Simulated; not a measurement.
in.yaml

```yaml
crystal:
  periodic: [false, false, false]
  atoms:
    - {symbol: Ge, position_ang: [0.000000, -0.013920, 0.000000]}
    - {symbol: H, position_ang: [0.000000, 0.501588, -1.451723]}
    - {symbol: H, position_ang: [0.000000, 0.501588, 1.451723]}
basis:
  gaussian: {orbitals: cc-pVDZ}
magnetization: {spin_polarized: true, initial_magnetization: 2}
correlation: {method: ccsd_t, electrons: outside_noble_gas}
scf: {lower_state_search: off}
output: {forces: true}
```

```sh
$ dft run in.yaml --threads 1 --pin off --events-out ev --progress --plain --max-ram 2393MiB
```

Log:

```
these checks for a lower state are left out or cut short: starts, cluster_reference, orbital_swaps, neighbouring_geometries, increment
413 factors; integrals over basis functions are off by at most 1.1e-3 eV
mean field evaluation 1: about -56501.7128 eV, gradient 6.2e0 eV
mean field evaluation 2: about -56501.7148 eV, gradient 6.2e0 eV
mean field evaluation 4: about -56502.2729 eV, gradient 6.6e-1 eV
mean field evaluation 8: about -56502.2870 eV, gradient 4.8e-3 eV
mean field -56502.28699060 eV, -2076.4207482790 hartree, gradient 2.9e-6 eV, S^2 2.007751; 0 other end points of the search recorded, 0 dependent functions left out
14 core orbitals not correlated: weight in the atoms' cores, before any rotation towards them, 0.999 or more for the frozen orbitals, at most 0.000 for the correlated occupied ones
reference -56502.28699060 eV, -2076.4207482790 hartree; 4, 2 occupied and 19, 21 virtual orbitals, 413 factors
second order -1.91028140 eV of doubles, -0.00000000 eV of singles
cycle   1  -2.31594111 eV  change   -4.1e-1 eV  update   5.1e-2
cycle   2  -2.47784479 eV  change   -1.6e-1 eV  update   2.0e-2
cycle   3  -2.48599692 eV  change   -8.2e-3 eV  update   5.9e-3
cycle   4  -2.48669980 eV  change   -7.0e-4 eV  update   1.7e-3
cycle   5  -2.48654794 eV  change    1.5e-4 eV  update   6.8e-4
cycle   6  -2.48650932 eV  change    3.9e-5 eV  update   2.5e-4
cycle   7  -2.48662318 eV  change   -1.1e-4 eV  update   1.1e-4
cycle   8  -2.48657841 eV  change    4.5e-5 eV  update   4.2e-5
cycle   9  -2.48657041 eV  change    8.0e-6 eV  update   1.2e-5
cycle  10  -2.48657551 eV  change   -5.1e-6 eV  update   2.9e-6
cycle  11  -2.48657588 eV  change   -3.7e-7 eV  update   7.6e-7
perturbative correction -0.04904729 eV, -0.0018024546 hartree
the calculation of the forces begins
Total energy: -56504.82261377 eV, -2076.5139307118 hartree
Atom 0 at     0.000000    -0.013920     0.000000 Å, force    -0.000000    -1.204402    -0.000000 eV/Å
Atom 1 at     0.000000     0.501588    -1.451723 Å, force     0.000000     0.602201     0.202702 eV/Å
Atom 2 at     0.000000     0.501588     1.451723 Å, force    -0.000000     0.602201    -0.202702 eV/Å
Dipole moment:     0.000000     0.079661    -0.000000 e Å
Checks for a lower state left out: starts, cluster_reference, orbital_swaps, neighbouring_geometries, increment
```

Forces (eV/Å):
```
Ge   0.000 -1.204  0.000
H    0.000  0.602  0.203
H    0.000  0.602 -0.203
```

Ran on 1 thread of Intel Xeon Platinum 8488C, shared host: 0.87 s wall, 0.11 GiB peak host memory.
